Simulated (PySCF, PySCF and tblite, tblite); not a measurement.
# 3-pentanone (C5H10O): conformers and averaged spectra, part 2 of 4

PySCF and tblite. Atoms count from 0.

## 6. Shieldings, conformer 2: B97-2/pcSseg-1 in water

What the job is given:

```
{"job": {"xc": "B97-2", "basis": "pcSseg-1", "solvent": "water", "kind": "nmr", "pop": false}, "charge": 0, "multiplicity": 1}
C     -2.120952    -0.021585    -0.524924
C     -1.232131    -0.916322     0.342605
C      0.219421    -0.710723    -0.046441
O      0.757597    -1.376200    -0.893246
C      0.918380     0.405649     0.699321
C      2.261816     0.769394     0.082177
H     -1.960899    -0.242593    -1.577467
H     -1.898470     1.029463    -0.354195
H     -3.168277    -0.194032    -0.289411
H     -1.381527    -0.677552     1.396180
H     -1.497420    -1.959731     0.166407
H      1.056437     0.063520     1.729430
H      0.257434     1.274233     0.733458
H      2.897930    -0.110223     0.030556
H      2.121833     1.142513    -0.929358
H      2.761230     1.533131     0.673173
```

Log:

```text
coarse grid: 12720 points
cycle   1  E = -271.4917492125  dE =  5.524e-01  |g| = 7.982e-01  |ddm| = 3.358e+00
cycle   2  E = -271.2192354686  dE =  2.725e-01  |g| = 1.438e+00  |ddm| = 1.825e+00
cycle   3  E = -271.6125735643  dE = -3.933e-01  |g| = 1.708e-01  |ddm| = 1.358e+00
cycle   4  E = -271.6193001012  dE = -6.727e-03  |g| = 4.183e-02  |ddm| = 1.543e-01
cycle   5  E = -271.6196941203  dE = -3.940e-04  |g| = 7.593e-03  |ddm| = 3.331e-02
cycle   6  E = -271.6197061451  dE = -1.202e-05  |g| = 2.676e-03  |ddm| = 7.581e-03
cycle   7  E = -271.6197076811  dE = -1.536e-06  |g| = 4.721e-04  |ddm| = 2.781e-03
final grid: 120968 points
cycle   8  E = -271.6616662156  dE = -6.194e-05  |g| = 4.822e-03  |ddm| = 2.571e-02
cycle   9  E = -271.6616570518  dE =  9.164e-06  |g| = 8.588e-03  |ddm| = 9.926e-03
cycle  10  E = -271.6616704823  dE = -1.343e-05  |g| = 7.187e-04  |ddm| = 6.424e-03
cycle  11  E = -271.6616705815  dE = -9.928e-08  |g| = 2.268e-04  |ddm| = 5.913e-04
cycle  12  E = -271.6616705939  dE = -1.240e-08  |g| = 2.194e-05  |ddm| = 1.749e-04
cycle  13  E = -271.6616705941  dE = -1.073e-10  |g| = 7.981e-06  |ddm| = 2.260e-05
converged SCF energy = -271.6616705941

GIAO shielding tensors (ppm)
atom      isotropic    diamagn.    paramagn.     s11        s22        s33       span
  0 C      171.342     247.473     -76.130    162.923    165.574    185.530     22.607
  1 C      145.046     251.782    -106.735    128.215    131.580    175.344     47.129
  2 C      -35.332     251.999    -287.331   -106.655    -99.912    100.572    207.227
  3 O     -247.220     404.208    -651.428   -764.671   -347.980    370.990   1135.661
  4 C      148.628     254.186    -105.558    126.243    142.744    176.898     50.655
  5 C      176.429     245.978     -69.549    171.490    173.901    183.896     12.406
  6 H       30.791      30.344       0.448     26.662     29.224     36.488      9.826
  7 H       30.468      31.014      -0.545     26.240     29.920     35.243      9.003
  8 H       30.365      28.107       2.257     26.599     27.283     37.212     10.613
  9 H       29.057      31.910      -2.853     26.048     28.849     32.274      6.226
 10 H       29.735      30.955      -1.220     26.576     28.208     34.421      7.845
 11 H       29.356      31.382      -2.026     24.859     29.691     33.517      8.659
 12 H       28.720      33.268      -4.548     24.539     28.752     32.868      8.330
 13 H       30.550      29.735       0.815     26.401     28.736     36.512     10.112
 14 H       31.030      30.422       0.608     27.033     28.993     37.064     10.031
 15 H       30.820      28.041       2.779     26.304     28.491     37.665     11.361
```

It took 15 s on 1 thread of Intel Xeon Platinum 8488C, shared host; peak memory 0.86 GiB.

In short: HOMO -6.94 eV, LUMO -0.37 eV; dipole 3.84 D.

## 7. Single-point energy, conformer 2: PBE0/def2-SVP in water

Changed since step 6:

```diff
@@ -1,2 +1,2 @@
-{"job": {"xc": "B97-2", "basis": "pcSseg-1", "solvent": "water", "kind": "nmr", "pop": false}, "charge": 0, "multiplicity": 1}
+{"job": {"xc": "PBE0", "basis": "def2-SVP", "solvent": "water", "kind": "sp"}, "charge": 0, "multiplicity": 1}
 C     -2.120952    -0.021585    -0.524924
```

Log:

```text
coarse grid: 12720 points
cycle   1  E = -271.1007497567  dE =  5.441e-01  |g| = 7.587e-01  |ddm| = 3.916e+00
cycle   2  E = -270.8657928248  dE =  2.350e-01  |g| = 1.346e+00  |ddm| = 2.450e+00
cycle   3  E = -271.2152507375  dE = -3.495e-01  |g| = 1.449e-01  |ddm| = 1.783e+00
cycle   4  E = -271.2202388808  dE = -4.988e-03  |g| = 3.741e-02  |ddm| = 1.667e-01
cycle   5  E = -271.2205662597  dE = -3.274e-04  |g| = 6.799e-03  |ddm| = 3.990e-02
cycle   6  E = -271.2205767197  dE = -1.046e-05  |g| = 2.246e-03  |ddm| = 8.610e-03
cycle   7  E = -271.2205777804  dE = -1.061e-06  |g| = 4.911e-04  |ddm| = 3.530e-03
final grid: 120968 points
cycle   8  E = -271.2668664278  dE = -2.484e-05  |g| = 1.142e-02  |ddm| = 3.055e-02
cycle   9  E = -271.2668197510  dE =  4.668e-05  |g| = 1.917e-02  |ddm| = 2.760e-02
cycle  10  E = -271.2668947897  dE = -7.504e-05  |g| = 2.207e-03  |ddm| = 1.876e-02
cycle  11  E = -271.2668958422  dE = -1.052e-06  |g| = 1.123e-04  |ddm| = 2.097e-03
cycle  12  E = -271.2668958447  dE = -2.522e-09  |g| = 5.532e-05  |ddm| = 1.875e-04
cycle  13  E = -271.2668958454  dE = -7.652e-10  |g| = 9.710e-06  |ddm| = 8.422e-05
converged SCF energy = -271.2668958454
```

Run time: 5.7 s. Hardware: 1 thread of Intel Xeon Platinum 8488C, shared host; peak memory 0.71 GiB.

In short: HOMO -7.08 eV, LUMO -0.14 eV; dipole 3.61 D.

## 8. Shieldings, conformer 3: B97-2/pcSseg-1 in water

What the job is given:

```
{"job": {"xc": "B97-2", "basis": "pcSseg-1", "solvent": "water", "kind": "nmr", "pop": false}, "charge": 0, "multiplicity": 1}
C     -2.124236    -0.335145    -0.525558
C     -1.018178     0.705192    -0.330334
C     -0.132620     0.282953     0.822769
O     -0.312627     0.669428     1.949503
C      0.995610    -0.658934     0.459426
C      2.207445     0.156664     0.001247
H     -2.712360    -0.431389     0.383875
H     -1.704650    -1.308631    -0.769806
H     -2.783524    -0.031167    -1.334978
H     -0.430701     0.793605    -1.244710
H     -1.470711     1.669612    -0.094872
H      0.682729    -1.332967    -0.338473
H      1.268313    -1.241670     1.340462
H      2.522752     0.834451     0.790733
H      3.034984    -0.506902    -0.237519
H      1.970177     0.743845    -0.883176
```

Log:

```text
coarse grid: 12720 points
cycle   1  E = -271.4916340272  dE =  5.470e-01  |g| = 7.945e-01  |ddm| = 3.339e+00
cycle   2  E = -271.2255724095  dE =  2.661e-01  |g| = 1.428e+00  |ddm| = 1.756e+00
cycle   3  E = -271.6100898406  dE = -3.845e-01  |g| = 1.728e-01  |ddm| = 1.294e+00
cycle   4  E = -271.6170233176  dE = -6.933e-03  |g| = 4.255e-02  |ddm| = 1.557e-01
cycle   5  E = -271.6174317122  dE = -4.084e-04  |g| = 7.923e-03  |ddm| = 3.362e-02
cycle   6  E = -271.6174449374  dE = -1.323e-05  |g| = 2.775e-03  |ddm| = 7.803e-03
cycle   7  E = -271.6174465594  dE = -1.622e-06  |g| = 4.569e-04  |ddm| = 2.747e-03
final grid: 120968 points
cycle   8  E = -271.6594071604  dE = -5.876e-05  |g| = 5.421e-03  |ddm| = 2.617e-02
cycle   9  E = -271.6593948234  dE =  1.234e-05  |g| = 9.849e-03  |ddm| = 1.062e-02
cycle  10  E = -271.6594125611  dE = -1.774e-05  |g| = 7.610e-04  |ddm| = 7.060e-03
cycle  11  E = -271.6594126769  dE = -1.158e-07  |g| = 2.169e-04  |ddm| = 6.151e-04
cycle  12  E = -271.6594126883  dE = -1.139e-08  |g| = 2.541e-05  |ddm| = 1.670e-04
cycle  13  E = -271.6594126884  dE = -1.523e-10  |g| = 7.484e-06  |ddm| = 2.478e-05
converged SCF energy = -271.6594126884

GIAO shielding tensors (ppm)
atom      isotropic    diamagn.    paramagn.     s11        s22        s33       span
  0 C      171.880     246.899     -75.020    163.259    166.560    185.819     22.560
  1 C      147.186     252.083    -104.897    128.494    138.869    174.195     45.701
  2 C      -37.069     251.818    -288.887   -108.923   -102.158     99.875    208.798
  3 O     -256.930     403.235    -660.166   -755.221   -347.641    332.070   1087.292
  4 C      147.233     252.088    -104.855    128.534    138.973    174.191     45.657
  5 C      171.877     246.886     -75.009    163.213    166.578    185.841     22.628
  6 H       30.780      29.484       1.295     26.587     28.990     36.761     10.173
  7 H       30.406      30.512      -0.106     26.027     29.915     35.278      9.251
  8 H       30.330      28.193       2.137     26.517     27.327     37.145     10.628
  9 H       28.816      32.777      -3.961     25.469     28.885     32.093      6.624
 10 H       29.895      31.434      -1.539     26.568     28.508     34.610      8.042
 11 H       28.818      32.785      -3.968     25.468     28.887     32.098      6.631
 12 H       29.898      31.439      -1.541     26.570     28.508     34.615      8.045
 13 H       30.781      29.486       1.295     26.589     28.994     36.761     10.172
 14 H       30.332      28.195       2.136     26.518     27.328     37.148     10.630
 15 H       30.408      30.508      -0.100     26.028     29.912     35.284      9.256
```

Wall time 15 s (1 thread of Intel Xeon Platinum 8488C, shared host); peak memory 0.86 GiB.

This run: HOMO -6.88 eV, LUMO -0.45 eV; dipole 3.93 D.

## 9. Single-point energy, conformer 3: PBE0/def2-SVP in water

Changed since step 8:

```diff
@@ -1,2 +1,2 @@
-{"job": {"xc": "B97-2", "basis": "pcSseg-1", "solvent": "water", "kind": "nmr", "pop": false}, "charge": 0, "multiplicity": 1}
+{"job": {"xc": "PBE0", "basis": "def2-SVP", "solvent": "water", "kind": "sp"}, "charge": 0, "multiplicity": 1}
 C     -2.124236    -0.335145    -0.525558
```

Log:

```text
coarse grid: 12720 points
cycle   1  E = -271.0989959602  dE =  5.397e-01  |g| = 7.586e-01  |ddm| = 3.875e+00
cycle   2  E = -270.8670393611  dE =  2.320e-01  |g| = 1.342e+00  |ddm| = 2.221e+00
cycle   3  E = -271.2122560477  dE = -3.452e-01  |g| = 1.467e-01  |ddm| = 1.591e+00
cycle   4  E = -271.2173988224  dE = -5.143e-03  |g| = 3.847e-02  |ddm| = 1.662e-01
cycle   5  E = -271.2177447296  dE = -3.459e-04  |g| = 7.172e-03  |ddm| = 3.893e-02
cycle   6  E = -271.2177564026  dE = -1.167e-05  |g| = 2.342e-03  |ddm| = 8.973e-03
cycle   7  E = -271.2177575312  dE = -1.129e-06  |g| = 4.922e-04  |ddm| = 3.316e-03
final grid: 120968 points
cycle   8  E = -271.2639152215  dE = -1.888e-05  |g| = 1.207e-02  |ddm| = 3.045e-02
cycle   9  E = -271.2638585590  dE =  5.666e-05  |g| = 2.077e-02  |ddm| = 2.720e-02
cycle  10  E = -271.2639468267  dE = -8.827e-05  |g| = 2.174e-03  |ddm| = 1.830e-02
cycle  11  E = -271.2639478535  dE = -1.027e-06  |g| = 1.181e-04  |ddm| = 1.942e-03
cycle  12  E = -271.2639478564  dE = -2.951e-09  |g| = 5.101e-05  |ddm| = 1.921e-04
cycle  13  E = -271.2639478570  dE = -6.313e-10  |g| = 1.054e-05  |ddm| = 7.956e-05
converged SCF energy = -271.2639478570
```

Wall time 5.9 s (1 thread of Intel Xeon Platinum 8488C, shared host); peak memory 0.71 GiB.

In short: HOMO -7.01 eV, LUMO -0.21 eV; dipole 3.68 D.

## 10. Shieldings, conformer 4: B97-2/pcSseg-1 in water

What the job is given:

```
{"job": {"xc": "B97-2", "basis": "pcSseg-1", "solvent": "water", "kind": "nmr", "pop": false}, "charge": 0, "multiplicity": 1}
C     -1.758688    -0.528067     0.492925
C     -1.154709     0.635458    -0.290953
C      0.146481     1.145592     0.293179
O      0.295390     2.307223     0.580918
C      1.252570     0.131037     0.497221
C      1.607619    -0.639362    -0.772994
H     -1.894174    -0.252207     1.536324
H     -1.128193    -1.411932     0.445339
H     -2.731817    -0.783071     0.079247
H     -0.966410     0.327635    -1.321973
H     -1.857381     1.470770    -0.311634
H      0.936593    -0.566409     1.276224
H      2.130505     0.668199     0.861373
H      0.784018    -1.267027    -1.102588
H      1.863134     0.049873    -1.574701
H      2.467464    -1.278768    -0.586760
```

Log:

```text
coarse grid: 12720 points
cycle   1  E = -271.4897074772  dE =  5.505e-01  |g| = 7.984e-01  |ddm| = 3.350e+00
cycle   2  E = -271.2220104835  dE =  2.677e-01  |g| = 1.432e+00  |ddm| = 1.877e+00
cycle   3  E = -271.6097186972  dE = -3.877e-01  |g| = 1.736e-01  |ddm| = 1.399e+00
cycle   4  E = -271.6166714385  dE = -6.953e-03  |g| = 4.391e-02  |ddm| = 1.595e-01
cycle   5  E = -271.6171062019  dE = -4.348e-04  |g| = 8.074e-03  |ddm| = 3.734e-02
cycle   6  E = -271.6171199718  dE = -1.377e-05  |g| = 2.755e-03  |ddm| = 8.286e-03
cycle   7  E = -271.6171215459  dE = -1.574e-06  |g| = 4.706e-04  |ddm| = 2.918e-03
final grid: 120968 points
cycle   8  E = -271.6592014555  dE = -7.725e-05  |g| = 4.894e-03  |ddm| = 3.159e-02
cycle   9  E = -271.6591921287  dE =  9.327e-06  |g| = 8.674e-03  |ddm| = 1.040e-02
cycle  10  E = -271.6592059432  dE = -1.381e-05  |g| = 7.608e-04  |ddm| = 6.669e-03
cycle  11  E = -271.6592060478  dE = -1.047e-07  |g| = 2.829e-04  |ddm| = 6.568e-04
cycle  12  E = -271.6592060671  dE = -1.920e-08  |g| = 3.031e-05  |ddm| = 2.217e-04
cycle  13  E = -271.6592060673  dE = -2.120e-10  |g| = 7.566e-06  |ddm| = 3.279e-05
converged SCF energy = -271.6592060673

GIAO shielding tensors (ppm)
atom      isotropic    diamagn.    paramagn.     s11        s22        s33       span
  0 C      173.394     248.247     -74.854    162.976    172.906    184.299     21.324
  1 C      147.099     251.939    -104.840    126.459    139.229    175.611     49.152
  2 C      -35.938     250.547    -286.485   -104.892   -100.971     98.050    202.942
  3 O     -278.026     401.214    -679.241   -783.566   -350.347    299.834   1083.400
  4 C      147.109     251.934    -104.825    126.458    139.234    175.636     49.177
  5 C      173.360     248.291     -74.931    162.931    172.870    184.280     21.349
  6 H       30.725      30.125       0.600     27.154     28.287     36.735      9.580
  7 H       30.282      31.582      -1.299     25.923     30.146     34.778      8.855
  8 H       30.428      28.641       1.788     26.207     27.670     37.408     11.201
  9 H       28.933      31.917      -2.984     25.838     28.969     31.993      6.154
 10 H       29.794      31.024      -1.230     25.620     29.184     34.577      8.957
 11 H       28.930      31.892      -2.962     25.829     28.966     31.995      6.166
 12 H       29.795      31.012      -1.217     25.636     29.168     34.581      8.945
 13 H       30.285      31.603      -1.318     25.926     30.153     34.778      8.852
 14 H       30.730      30.157       0.573     27.160     28.297     36.732      9.573
 15 H       30.430      28.652       1.778     26.210     27.667     37.411     11.201
```

Run time: 14 s. Hardware: 1 thread of Intel Xeon Platinum 8488C, shared host; peak memory 0.86 GiB.

This run: HOMO -6.87 eV, LUMO -0.41 eV; dipole 4.07 D.

## 11. Single-point energy, conformer 4: PBE0/def2-SVP in water

Changed since step 10:

```diff
@@ -1,2 +1,2 @@
-{"job": {"xc": "B97-2", "basis": "pcSseg-1", "solvent": "water", "kind": "nmr", "pop": false}, "charge": 0, "multiplicity": 1}
+{"job": {"xc": "PBE0", "basis": "def2-SVP", "solvent": "water", "kind": "sp"}, "charge": 0, "multiplicity": 1}
 C     -1.758688    -0.528067     0.492925
```

Log:

```text
coarse grid: 12720 points
cycle   1  E = -271.0976725590  dE =  5.432e-01  |g| = 7.620e-01  |ddm| = 3.919e+00
cycle   2  E = -270.8646001117  dE =  2.331e-01  |g| = 1.345e+00  |ddm| = 2.636e+00
cycle   3  E = -271.2123845325  dE = -3.478e-01  |g| = 1.478e-01  |ddm| = 1.936e+00
cycle   4  E = -271.2175758919  dE = -5.191e-03  |g| = 3.948e-02  |ddm| = 1.691e-01
cycle   5  E = -271.2179393676  dE = -3.635e-04  |g| = 7.320e-03  |ddm| = 4.434e-02
cycle   6  E = -271.2179515429  dE = -1.218e-05  |g| = 2.340e-03  |ddm| = 9.767e-03
cycle   7  E = -271.2179526510  dE = -1.108e-06  |g| = 5.030e-04  |ddm| = 3.860e-03
final grid: 120968 points
cycle   8  E = -271.2643319266  dE = -3.692e-05  |g| = 1.173e-02  |ddm| = 4.462e-02
cycle   9  E = -271.2642801373  dE =  5.179e-05  |g| = 1.994e-02  |ddm| = 2.887e-02
cycle  10  E = -271.2643619978  dE = -8.186e-05  |g| = 2.210e-03  |ddm| = 1.982e-02
cycle  11  E = -271.2643630394  dE = -1.042e-06  |g| = 1.793e-04  |ddm| = 2.186e-03
cycle  12  E = -271.2643630468  dE = -7.370e-09  |g| = 5.419e-05  |ddm| = 2.798e-04
cycle  13  E = -271.2643630475  dE = -6.921e-10  |g| = 1.578e-05  |ddm| = 9.937e-05
converged SCF energy = -271.2643630475
```

Run time: 5.9 s. Hardware: 1 thread of Intel Xeon Platinum 8488C, shared host; peak memory 0.71 GiB.

Key values: HOMO -6.99 eV, LUMO -0.16 eV; dipole 3.84 D.

[end of part 2 of 4]
